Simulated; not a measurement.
System: zinc-blende CuCl. Method: r²SCAN (plane waves, PAW).

Settings: plane-wave cutoff 600 eV, 12×12×12 k mesh, no spin polarisation, scalar-relativistic PAW data made under PBE.

The cell has the measured lattice: a = b = c = 5.4140 Å, α = β = γ = 90.00°.

### Question
Give the computed elastic constant C12, elastic constant C11, Young modulus, Voigt–Reuss–Hill bulk modulus and elastic constant C44.

### Answer

- elastic constant C12 = 44.2 GPa
- elastic constant C11 = 56.5 GPa
- Young modulus = 29.8 GPa
- Voigt–Reuss–Hill bulk modulus = 48.3 GPa
- elastic constant C44 = 15.4 GPa

Note: the cell isn't this level's own, so it is under some stress, which shifts stiffness and frequencies.

Elastic constants are with the ions relaxed.

Computed values are for the static lattice.
